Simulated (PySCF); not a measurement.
One of the candidates below gave these computed data.

All candidates are C5H8O.

- 13C NMR: chemical shifts (computed TMS as zero) by class: 142.4 (1 C), 140.8 (1 C), 83.6 (1 C), 36.4 (1 C), 34.3 (1 C) ppm [GIAO PBE0/pcSseg-1]
- 1H NMR: chemical shifts (computed TMS as zero) by class: 6.02 (1 H), 5.82 (1 H), 5.43 (1 H), 2.63 (1 H), 2.49 (1 H), 2.40 (1 H), 1.88 (1 H), 0.62 (1 H) ppm [GIAO PBE0/pcSseg-1]
- Rotational structure: rotational constants A, B, C: 6.820, 3.367, 2.480 GHz [GFN2-xTB]
- NMR, other nuclei: isotropic shieldings of nuclei other than C and H, by class: 271 (1 O) ppm [GIAO PBE0/pcSseg-1]
- Dipole: 1.49 D [PBE0/pcSseg-1]

Gas-phase values; electronic properties from PySCF, density fitting. Levels stand in brackets. Isolated species at its GFN2-xTB geometry (one conformer only). NMR classes are plain means over equivalent atoms (diastereotopic ones count apart unless rotation or inversion swaps them), as if these changed places fast.

Problem. Which candidate is it?
A. `O[C@H]1C=CCC1`
B. `OCCC1=CC1`
C. `C=C(C)CC=O`
D. `C=C/C=C/OC`

Solution. A. It is `O[C@H]1C=CCC1`. Numbering: `[OH:1][C@H:2]1[CH:3]=[CH:4][CH2:5][CH2:6]1`. Its formula, C5H8O, gives 2 degrees of unsaturation: 1 ring and 1 π bond in the structure found. 5 carbons fall into 5 classes; from least to most shielded: alkene CH carbon [C3] (142.4 ppm), alkene CH carbon [C4] (140.8 ppm), carbinol carbon (C–OH) [C2] (83.6 ppm), allylic carbon [C5] (36.4 ppm), ring CH2 carbon [C6] (34.3 ppm). Hydrogen classes from least to most shielded: 1 H on an alkene CH carbon, C4 (6.02 ppm), 1 H on an alkene CH carbon, C3 (5.82 ppm), 1 H on a carbinol carbon (C–OH), C2 (5.43 ppm), 1 H on an allylic carbon, C5 (2.63 ppm), 1 H on an allylic carbon, C5 (2.49 ppm), 1 H on a ring CH2 carbon, C6 (2.40 ppm), 1 H on a ring CH2 carbon, C6 (1.88 ppm), 1 H on an alcohol oxygen, O1 (0.62 ppm). The other shieldings belong to: 271 ppm, alcohol oxygen [O1]. The optimised geometry has point group C1 and is an asymmetric top.

The others, at the same levels:
- `C=C(C)CC=O` fails: its computed 13C shifts are 201.2 (1 C), 144.0 (1 C), 123.0 (1 C), 58.6 (1 C), 24.1 (1 C) ppm, 1H shifts are 9.63 (1 H), 5.46 (1 H), 5.32 (1 H), 3.00 (2 H), 1.80 (3 H) ppm and rotational constant A is 6.337 GHz (against 6.820 GHz).
- `C=C/C=C/OC` fails: its computed 13C shifts are 160.6 (1 C), 141.3 (1 C), 117.1 (1 C), 110.2 (1 C), 56.0 (1 C) ppm, 1H shifts are 6.87 (1 H), 6.37 (1 H), 5.42 (1 H), 5.27 (1 H), 5.05 (1 H), 3.73 (3 H) ppm and rotational constant A is 12.863 GHz (against 6.820 GHz).
- `OCCC1=CC1` fails: its computed 13C shifts are 127.8 (1 C), 113.9 (1 C), 62.0 (1 C), 35.2 (1 C), 6.5 (1 C) ppm, 1H shifts are 7.03 (1 H), 4.11 (2 H), 2.89 (2 H), 0.98 (2 H), 0.43 (1 H) ppm and rotational constant A is 7.238 GHz (against 6.820 GHz).

Each candidate is one conformer, not necessarily the lowest. Dipoles, sizes and rotational constants follow the conformer. The torsions of the flexible species, by atom-mapped SMILES:
- `[CH2:1]=[C:2]([CH3:3])[CH2:4][CH:5]=[O:6]`: C1–C2–C4–C5 -98°, C2–C4–C5–O6 -103°
- `[CH2:1]=[CH:2]/[CH:3]=[CH:4]/[O:5][CH3:6]`: C1–C2–C3–C4 180°, C3–C4–O5–C6 0°
- `[OH:1][CH2:2][CH2:3][C:4]1=[CH:5][CH2:6]1`: O1–C2–C3–C4 -68°, C2–C3–C4–C5 110°, H–O1–C2–C3 55°

The conformers of `O[C@H]1C=CCC1` aren't listed.

Run times: 4 timed runs behind this (PBE0/pcSseg-1 NMR shielding; inputs of 14 atoms) needed 13 to 23 s of wall time each, on one thread of Arm Neoverse V1 (where recorded). Some hosts were shared with other jobs, which can slow a run.
